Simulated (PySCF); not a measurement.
Level of theory: ωB97X-D3(BJ)/def2-TZVP // B3LYP-D3(BJ)/def2-TZVP (PySCF). All species are isolated molecules in the gas phase. Excitations are Tamm–Dancoff values on a coarser integration grid. The basis has no diffuse functions, so Rydberg states are missing or too high.

Reference species (SMILES): `FC(F)F` (neutral, multiplicity 1).

```yaml
HOMO–LUMO gap: 17.87 eV
brightest of the four lowest singlets (TDA): 12.28 eV
```

Changed species: `FC(F)(F)Cl` (X = chloro; the reference has X = H).

Problem. Predict the effect on the HOMO–LUMO gap and brightest of the four lowest singlets (TDA).

Solution. the HOMO–LUMO gap decreases by 2.91 eV, to 14.96 eV; the brightest of the four lowest singlets (TDA) drops by 1.19 eV, to 11.09 eV.
